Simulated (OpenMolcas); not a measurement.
# BCl2 (SMILES Cl[B]Cl): levels of theory compared

We compute a comparison of 6 runs (UHF/STO-3G, U-r2SCAN/STO-3G, UB3LYP/STO-3G, UM06-2X/STO-3G, UPBE0/STO-3G, ROMP2/STO-3G) of BCl2. 

Program for the calculation: OpenMolcas 26.06.

3 further runs of the same task are left out: 1 for a known fault of the program, 2 set aside as unsound or not needed.

## Step 1: The molecule

BCl2 has 3 atoms, charge 0, and is taken as a doublet. As SMILES, `Cl[B]Cl`. The Cl1–B2 distance was set to 3.439 Å, away from the relaxed value. At this shape a bond of the SMILES string is far longer than usual.

Bond lengths: B2–Cl3 1.720 Å.

## Step 2: The energy at UHF/STO-3G (run 1)

File run.inp:

```
>>> EXPORT MOLCAS_PRINT=2

&GATEWAY
  BasLib = $CurrDir
  Coord
  3
  angstrom
  Cl       1.206890      -3.000883       0.316897
  B       -0.463900      -0.050300      -0.256900
  Cl       0.081500       1.511100       0.213700
  Basis = STO-3G
  Group = NoSym

&SEWARD

&SCF
  UHF
  Spin = 2
  Thresholds = 1e-10 1e-07 1e-07 1e-05
  PrOrbitals = 1 1
```

The basis set STO-3G is read from a file made from the Basis Set Exchange's data (not shown).

Command:

```bash
$ export MOLCAS_MEM=1860
$ pymolcas run.inp > run.log
```

Output:

```text
--- Start Module: gateway ---
[...]
--- Stop Module: gateway /rc=_RC_ALL_IS_WELL_ ---
--- Start Module: seward ---
[...]
      Basis functions           23
--- Stop Module: seward /rc=_RC_ALL_IS_WELL_ ---
[...]
--- Start Module: scf ---
[...]
       Convergence after  48 Iterations
[...]
::    Total SCF energy                               -933.3983328860
[...]
      Total spin, S                                     0.6498431601
[...]
      Total electronic charge=   39.000000
      Total            charge=   -0.000000
[...]
      Dipole Moment (debye):
      Origin of the operator (angstrom)=    0.4935   -0.6504    0.1943
                   X= -2.8401E-01               Y= -4.9489E-01               Z= -2.0935E-01           Total=  6.0778E-01
      Quadrupole Moment (debye*angstrom):
[...]
--- Stop Module: scf /rc=_RC_ALL_IS_WELL_ ---
[...]
```

It took 4.5 s on 1 thread of Intel Xeon Platinum 8175M at 2.50GHz (Skylake/Cascade Lake), shared host; peak memory 0.37 GiB.

## Step 3: A single-point energy at U-r2SCAN/STO-3G (run 2)

File run.inp:

```
>>> EXPORT MOLCAS_PRINT=2
&GATEWAY
BASLIB=$CurrDir
COORD
3
angstrom
Cl       1.206890      -3.000883       0.316897
B       -0.463900      -0.050300      -0.256900
Cl       0.081500       1.511100       0.213700
BASIS=STO-3G
GROUP=NoSym
&SEWARD
GRIDINPUT
Grid=UltraFine
End of Grid
&SCF
UHF
SPIN=2
KSDFT=2
1.0 MGGA_X_R2SCAN
1.0 MGGA_C_R2SCAN
THRESHOLDS=1e-10 1e-07 1e-07 1e-05
PRORBITALS=1 1
```

The basis set STO-3G is read from a file made from the Basis Set Exchange's data (not shown).

Command:

```bash
$ export MOLCAS_MEM=1860
$ pymolcas run.inp > run.log
```

Output:

```text
--- Start Module: gateway ---
[...]
--- Stop Module: gateway /rc=_RC_ALL_IS_WELL_ ---
--- Start Module: seward ---
[...]
      Basis functions           23
--- Stop Module: seward /rc=_RC_ALL_IS_WELL_ ---
[...]
--- Start Module: scf ---
[...]
       Convergence after  28 Iterations
[...]
::    Total KS-DFT energy                            -934.7178409773
[...]
      Total spin, S                                     0.5395261561
[...]
      Total electronic charge=   39.000000
      Total            charge=   -0.000000
[...]
      Dipole Moment (debye):
      Origin of the operator (angstrom)=    0.4935   -0.6504    0.1943
                   X= -1.3063E+00               Y=  2.8063E+00               Z= -3.9257E-01           Total=  3.1202E+00
      Quadrupole Moment (debye*angstrom):
[...]
--- Stop Module: scf /rc=_RC_ALL_IS_WELL_ ---
[...]
```

It took 17 s on 1 thread of Intel Xeon Platinum 8175M at 2.50GHz (Skylake/Cascade Lake), shared host; peak memory 0.37 GiB.

Runs 3 to 5 aren't shown in full; the table further down has their settings and results.

## Step 4: The energy at ROMP2/STO-3G (run 6)

File run.input:

```
&GATEWAY
 BASLIB
 $CurrDir
 COORD
 3
 angstrom
 Cl       1.206890      -3.000883       0.316897
 B       -0.463900      -0.050300      -0.256900
 Cl       0.081500       1.511100       0.213700
 BASIS
 STO-3G
 GROUP
 NoSym

&SEWARD

&SCF
 UHF
 SPIN
 2
 THRESHOLDS
 1e-10 1e-07 1e-07 1e-05
 PRORBITALS
 1 1

&RASSCF
 FILEORB
 $Project.UnaOrb
 SPIN
 2
 NACTEL
 1 0 0
 INACTIVE
 19
 RAS2
 1
 OUTORBITALS
 Canonical
 ORBLISTING
 Nothing

&CASPT2
 IPEA
 0.0
 FROZEN
 11
```

The basis set STO-3G is read from a file made from the Basis Set Exchange's data (not shown).

Command:

```bash
$ export MOLCAS_MEM=1860
$ pymolcas run.input > run.log
```

Output:

```text
--- Start Module: gateway ---
[...]
--- Stop Module: gateway /rc=_RC_ALL_IS_WELL_ ---
[...]
      Basis functions           23
[...]
       Convergence after  48 Iterations
[...]
::    Total SCF energy                               -933.3983328860
[...]
      Total spin, S                                     0.6498431601
[...]
--- Start Module: rasscf ---
[...]
      Number of active orbitals                  1
[...]
      Spin quantum number                      0.5
[...]
      Active orbitals                            1
[...]
      Number of CSFs                             1
[...]
      Number of root(s) required                 1
[...]
      Convergence after 18 iterations
[...]
      printout of CI-coefficients larger than  0.05 for root  1
      energy=    -933.394187
      conf/sym  1     Coeff  Weight
             1  u   1.00000 1.00000
      Natural orbitals and occupation numbers for root  1
      sym 1:   1.000000
      ************************************************************************************************************************
      *                                                    Final results                                                     *
[...]
::    RASSCF root number  1 Total energy:   -933.39418717
[...]
      Total electronic charge=   39.000000
      Total            charge=   -0.000000
[...]
      Dipole Moment (debye):
      Origin of the operator (angstrom)=    0.4935   -0.6504    0.1943
                   X= -1.4850E-01               Y= -2.1163E-01               Z= -1.0417E-01           Total=  2.7873E-01
      Quadrupole Moment (debye*angstrom):
[...]
--- Stop Module: rasscf /rc=_RC_ALL_IS_WELL_ ---
[...]
--- Start Module: caspt2 ---
[...]
 ###    WARNING: User changed nr of frozen orbitals.                         ###
 ###############################################################################
[...]
      E2 (Variational):          -0.0396913726
      Total energy:            -933.4338785438
[...]
      Reference weight:           0.97375
[...]
::    CASPT2 Root  1     Total energy:   -933.43387854
[...]
--- Stop Module: caspt2 /rc=_RC_ALL_IS_WELL_ ---
[...]
```

It took 6 s on 1 thread of Intel Xeon Platinum 8175M at 2.50GHz (Skylake/Cascade Lake), shared host; peak memory 0.37 GiB.

## Step 5: Overview of the runs

| run | level | integration grid | frozen core orbitals | energy (Eh) | dipole moment (D) | HOMO energy (eV) | LUMO energy (eV) | wall time |
| --- | --- | --- | --- | --- | --- | --- | --- | --- |
| 1 | UHF/STO-3G | – | – | -933.398333 | 0.61 | -8.80 | 1.67 | 4.5 s |
| 2 | U-r2SCAN/STO-3G | UltraFine | – | -934.717841 | 3.12 | -4.67 | -3.97 | 17 s |
| 3 | UB3LYP/STO-3G | UltraFine | – | -934.741271 | 2.59 | -5.52 | -3.51 | 14 s |
| 4 | UM06-2X/STO-3G | UltraFine | – | -934.784554 | 1.17 | -6.58 | -2.64 | 14 s |
| 5 | UPBE0/STO-3G | UltraFine | – | -934.443039 | 2.30 | -5.69 | -3.37 | 11 s |
| 6 | ROMP2/STO-3G | – | 11 | -933.433879 | – | – | – | 6 s |

## Step 6: Results

```
           quantity          value
run 6: total energy  -933.43388 Eh
```

In words: Over runs 1, 2, 3, 4, 5 the dipole moment (its size) runs from 0.61 D (UHF/STO-3G) to 3.12 D (U-r2SCAN/STO-3G). Totals of different functionals can't be ranked against each other. In runs 1, 2, 3, 4, 5, 6 the basis is minimal, so the values are rough. Spin contamination of the reference: run 1 ⟨S²⟩ = 1.07. All runs together took 68 s, the longest 17 s.
